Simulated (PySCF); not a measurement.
# doublet [C2H2F2]+ at 6 levels

Wanted: a comparison of 6 runs (U-r2SCAN/aug-cc-pVDZ, U-revPBE/aug-cc-pVDZ, UBHLYP/aug-cc-pVDZ, UBLYP/aug-cc-pVDZ, UCAM-B3LYP/aug-cc-pVDZ, UPBE/aug-cc-pVDZ) of doublet [C2H2F2]+. Input form: a Python script.

Program for the calculation: PySCF 2.14.0.

1 further run of the same task is left out (set aside as unsound or not needed). Runs told in other sessions of the task aren't counted.

## Step 1: The structure to begin with

[C2H2F2]+ has 6 atoms, charge +1, and is taken as a doublet. SMILES of the parent species: `C=C(F)F`. Geometry: relaxed at PBE0-D4/def2-TZVP. That shape belongs to the parent species and isn't relaxed for this state.

Bond lengths: C1–C2 1.315 Å, C2–F3 1.313 Å, C2–F4 1.313 Å, C1–H5 1.079 Å, C1–H6 1.079 Å. Angles: C1–C2–F3 125.2°, C1–C2–F4 125.2°, F3–C2–F4 109.6°, C2–C1–H5 119.7°, C2–C1–H6 119.7°, H5–C1–H6 120.6°.

## Step 2: The energy at U-r2SCAN/aug-cc-pVDZ (run 1)

Contents of input.py:

```python
from pyscf import gto, dft

mol = gto.M(
    atom=[
    ('C', (-0.115900, 0.471000, -0.544400)),
    ('C', (0.105000, -0.394600, 0.420100)),
    ('F', (-0.454900, -0.363600, 1.607600)),
    ('F', (0.919200, -1.422100, 0.343000)),
    ('H', (0.394200, 0.360600, -1.488400)),
    ('H', (-0.805600, 1.284800, -0.384200)),
],
    max_memory=1860,
    verbose=4,
    basis='aug-cc-pvdz',
    spin=1,
    charge=1,
)

mf = dft.UKS(mol, xc='r2scan')
mf.conv_tol = 1e-10
mf.grids.level = 5
mf.kernel()
if not mf.converged:
    mf = mf.newton().run(mf.mo_coeff, mf.mo_occ)

etot = mf.e_tot
print('E(%s) = %.9f' % ('R2SCAN', etot))
```

Command:

```bash
OMP_NUM_THREADS=1 python input.py
```

The log of the run:

```text
PySCF version 2.14.0

[... 107 lines left out ...]
converged SCF energy = -276.595639177683  <S^2> = 0.75349886  2S+1 = 2.0034958
E(R2SCAN) = -276.595639178
```

Wall time 95 s (1 thread of Arm Neoverse V2, shared host); peak memory 0.65 GiB.

## Step 3: A single-point energy at U-revPBE/aug-cc-pVDZ (run 2)

Contents of run.py:

```python
from pyscf import gto, dft

molecule = gto.Mole()
molecule.atom = '''
C     -0.115900     0.471000    -0.544400
C      0.105000    -0.394600     0.420100
F     -0.454900    -0.363600     1.607600
F      0.919200    -1.422100     0.343000
H      0.394200     0.360600    -1.488400
H     -0.805600     1.284800    -0.384200
'''
molecule.basis = 'aug-cc-pvdz'
molecule.charge = 1
molecule.spin = 1
molecule.max_memory = 1860
molecule.verbose = 3
molecule.build()

ks = dft.UKS(molecule, xc='revpbe')
ks.grids.level = 5
ks.conv_tol = 1e-10
ks.kernel()
if not ks.converged:
    ks = ks.newton().run(ks.mo_coeff, ks.mo_occ)

etot = ks.e_tot
print('Final energy', etot)
```

Command:

```bash
OMP_NUM_THREADS=1 python run.py
```

The log of the run:

```text
WARN: HOMO -0.284412809064234 >= LUMO -0.284412809064233

converged SCF energy = -276.641994503421  <S^2> = 0.75193887  2S+1 = 2.0019379
Final energy -276.6419945034207
```

Wall time 38 s (1 thread of Arm Neoverse V2, shared host); peak memory 0.59 GiB.

Runs 3 to 5 aren't shown in full; the table further down has their settings and results.

## Step 4: A single-point energy at UPBE/aug-cc-pVDZ (run 6)

Contents of job.py:

```python
from pyscf import gto, dft

system = gto.M(
    atom='''
C   -0.115900   0.471000  -0.544400
C    0.105000  -0.394600   0.420100
F   -0.454900  -0.363600   1.607600
F    0.919200  -1.422100   0.343000
H    0.394200   0.360600  -1.488400
H   -0.805600   1.284800  -0.384200
''',
    max_memory=1860,
    basis='aug-cc-pvdz',
    charge=1,
    spin=1,
    verbose=3,
)

ks = dft.UKS(system, xc='pbe')
ks.conv_tol = 1e-10
ks.grids.level = 5
ks.kernel()
if not ks.converged:
    ks = ks.newton().run(ks.mo_coeff, ks.mo_occ)

e_tot = ks.e_tot
print('E(%s) = %.9f' % ('PBE', e_tot))
```

Command:

```bash
OMP_NUM_THREADS=1 python job.py
```

The log of the run:

```text
converged SCF energy = -276.438089904949  <S^2> = 0.75173127  2S+1 = 2.0017305
E(PBE) = -276.438089905
```

Wall time 38 s (1 thread of Arm Neoverse V2, shared host); peak memory 0.59 GiB.

## Step 5: The series

```
run                   level  energy (Eh)  HOMO energy (eV)  LUMO energy (eV)   ⟨S²⟩  wall time
  1    U-r2SCAN/aug-cc-pVDZ  -276.595639            -16.15            -13.77  0.753       95 s
  2    U-revPBE/aug-cc-pVDZ  -276.641995            -15.58            -14.00  0.752       38 s
  3      UBHLYP/aug-cc-pVDZ  -276.596900            -18.52            -11.87  0.753       37 s
  4       UBLYP/aug-cc-pVDZ  -276.679186            -15.45            -14.10  0.751       38 s
  5  UCAM-B3LYP/aug-cc-pVDZ  -276.626852            -18.54            -11.88  0.752       48 s
  6        UPBE/aug-cc-pVDZ  -276.438090            -15.63            -14.13  0.752       38 s
```

## Step 6: Summary of results

| quantity | value |
| --- | --- |
| run 6: total energy | -276.43809 Eh |
| run 6: HOMO energy (highest over α and β) | -15.63 eV |
| run 6: LUMO energy (lowest over α and β) | -14.13 eV |
| run 6: ⟨S²⟩ | 0.752 |

Totals of different functionals can't be ranked against each other. All runs together took 4.9 min, the longest 95 s.
